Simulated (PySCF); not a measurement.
# C2H3FO (SMILES FC1CO1): levels of theory compared

Aim: a comparison of 6 runs (HF/def2-SVP, HF/6-31+G*, B3LYP/6-31G*, PBE0/def2-SVP, BP86/def2-TZVP) of C2H3FO. Input form: a Python script.

The results are computed with PySCF 2.14.0.

**1. The structure to begin with**

C2H3FO has 7 atoms, charge 0, and is taken as a singlet. As SMILES, `FC1CO1`. The shape is that of a PBE0-D4/def2-TZVP optimisation.

Bond lengths: F1–C2 1.351 Å, C2–C3 1.449 Å, C2–O4 1.374 Å, C3–O4 1.439 Å, C2–H5 1.087 Å, C3–H6 1.086 Å, C3–H7 1.086 Å. Some angles: F1–C2–C3 118.9°, F1–C2–O4 115.5°, C3–C2–O4 61.2°, C2–C3–O4 56.8°, C2–O4–C3 62.0°, F1–C2–H5 110.6°, C3–C2–H5 124.3°, O4–C2–H5 117.4°, C2–C3–H6 120.8°, C2–C3–H7 118.0°.

**2. Energy and gradient at HF/def2-SVP (run 1)**

Contents of job.py:

```python
# FC1CO1
from pyscf import gto, scf

mol = gto.M(
    atom='''
F     -2.324552    -2.399385    -0.107903
C     -1.186370    -0.146454    -0.495108
C      1.268762     0.309159     0.630035
O      0.916328    -0.203901    -2.017661
H     -2.581366     1.315249    -0.863605
H      1.881600     2.215137     1.081868
H      2.141249    -1.218306     1.686014
''',
    basis='def2-svp',
    verbose=4,
    max_memory=1860,
    unit='bohr',
)

calc0 = scf.RHF(mol)
calc0.conv_tol = 1e-10
calc0.kernel()
if not calc0.converged:
    calc0 = calc0.newton().run(calc0.mo_coeff, calc0.mo_occ)

e_tot = calc0.e_tot
print('E = %.10f Eh' % e_tot)
grad = calc0.nuc_grad_method().kernel()
calc0.analyze()
```

Launch:

```sh
$ OMP_NUM_THREADS=1 python job.py
```

Log:

```text
PySCF version 2.14.0

[... 87 lines left out ...]
MO #1   energy= -26.296297150494   occ= 2
[... 9 lines left out ...]
MO #11  energy= -0.694774110681434 occ= 2
[... 9 lines left out ...]
MO #21  energy= 0.309996730812467  occ= 0
[... 9 lines left out ...]
MO #31  energy= 0.84606203427349   occ= 0
[... 9 lines left out ...]
MO #41  energy= 1.63052761905401   occ= 0
[... 9 lines left out ...]
MO #51  energy= 2.1981966206995    occ= 0
[... 9 lines left out ...]
MO #61  energy= 3.17864775396387   occ= 0
[... 9 lines left out ...]
MO #71  energy= 4.22970714097451   occ= 0
[... 81 lines left out ...]
Dipole moment(X, Y, Z, Debye):  0.09655,  1.95158,  1.87254
```

It took 6.3 s on 1 thread of Intel Xeon at 2.70GHz, shared host; peak memory 0.14 GiB.

**3. Energy and forces at HF/6-31+G(d) (spherical functions) (run 2)**

Contents of input.py:

```python
import pyscf.grad
from pyscf import gto, scf

system = gto.Mole()
system.atom = '''
F     -2.324552    -2.399385    -0.107903
C     -1.186370    -0.146454    -0.495108
C      1.268762     0.309159     0.630035
O      0.916328    -0.203901    -2.017661
H     -2.581366     1.315249    -0.863605
H      1.881600     2.215137     1.081868
H      2.141249    -1.218306     1.686014
'''
system.basis = '6-31+g*'
system.max_memory = 1860
system.verbose = 4
system.unit = 'bohr'
system.build()

myscf = scf.RHF(system)
myscf.conv_tol = 1e-10
myscf.kernel()
if not myscf.converged:
    myscf = myscf.newton().run(myscf.mo_coeff, myscf.mo_occ)

e_tot = myscf.e_tot
print('E(%s) = %.9f' % ('HF', e_tot))
grad = myscf.Gradients().kernel()
dip = myscf.dip_moment()
pop, q = myscf.mulliken_pop()
```

Launch:

```sh
$ OMP_NUM_THREADS=1 python input.py
```

Log:

```text
PySCF version 2.14.0

[... 63 lines left out ...]
converged SCF energy = -251.733655003863
[... 14 lines left out ...]
Dipole moment(X, Y, Z, Debye):  0.15913,  2.01113,  1.91352
[... 86 lines left out ...]
charge of    6H =      0.22252
```

It took 14 s on 1 thread of Intel Xeon at 2.70GHz, shared host; peak memory 0.15 GiB.

Runs 3 to 5 aren't shown in full; the table further down has their settings and results.

**4. Energy and forces at BP86/def2-TZVP (run 6)**

Contents of geometry.xyz:

```xyz
7

F     -1.230100    -1.269700    -0.057100
C     -0.627800    -0.077500    -0.262000
C      0.671400     0.163600     0.333400
O      0.484900    -0.107900    -1.067700
H     -1.366000     0.696000    -0.457000
H      0.995700     1.172200     0.572500
H      1.133100    -0.644700     0.892200
```

Contents of input.py:

```python
from pyscf import gto, dft

mol = gto.Mole()
mol.atom = 'geometry.xyz'
mol.basis = 'def2-tzvp'
mol.max_memory = 1860
mol.verbose = 4
mol.build()

mf = dft.RKS(mol, xc='bp86')
mf.grids.level = 5
mf.conv_tol = 1e-10
mf.kernel()
if not mf.converged:
    mf = mf.newton().run(mf.mo_coeff, mf.mo_occ)

e_final = mf.e_tot
print(f'total energy: {e_final:.8f} hartree')
grad = mf.nuc_grad_method().kernel()
dip = mf.dip_moment()
pop, q = mf.mulliken_pop()
```

Launch:

```sh
$ OMP_NUM_THREADS=1 python input.py
```

Log:

```text
PySCF version 2.14.0

[... 78 lines left out ...]
converged SCF energy = -253.142230612147
total energy: -253.14223061 hartree
[... 14 lines left out ...]
Dipole moment(X, Y, Z, Debye):  0.17406,  1.53140,  1.34965
[... 150 lines left out ...]
charge of    6H =      0.12130
```

Wall time 91 s (1 thread of Intel Xeon at 2.70GHz, shared host); peak memory 1.6 GiB.

**5. Overview of the runs**

```
run                               level  integration grid  Cartesian functions  energy (Eh)  dipole moment (D)  HOMO energy (eV)  LUMO energy (eV)  wall time
  1                         HF/def2-SVP                 –                   no  -251.529753               2.71            -12.71              5.22      6.3 s
  2    HF/6-31+G* (spherical functions)                 –                   no  -251.733655               2.78            -12.72              2.13       14 s
  3  B3LYP/6-31G* (spherical functions)                 5                   no  -253.020987               2.09             -8.04              2.56       23 s
  4  B3LYP/6-31G* (Cartesian functions)                 5                  yes  -253.024629               2.09             -8.06              2.54       27 s
  5                       PBE0/def2-SVP                 5                   no  -252.575215               2.19             -8.55              2.32       32 s
  6                      BP86/def2-TZVP                 5                   no  -253.142231               2.05             -7.12              0.72       91 s
```

**6. Results**

| quantity | value |
| --- | --- |
| run 6: total energy | -253.14223 Eh |
| run 6: dipole moment | 2.05 D |
| run 6: HOMO energy | -7.12 eV |
| run 6: LUMO energy | 0.72 eV |
| run 6: HOMO–LUMO gap | 7.84 eV |
| run 6: largest force on an atom | 1.208 eV/Å |

The dipole moment (its size) runs from 2.05 D (BP86/def2-TZVP) to 2.78 D (HF/6-31+G*). The two ends differ in method and basis. The HOMO–LUMO gap runs from 7.84 eV (BP86/def2-TZVP) to 17.93 eV (HF/def2-SVP). Totals of different functionals can't be ranked against each other. All runs together took 3.2 min, the longest 91 s.
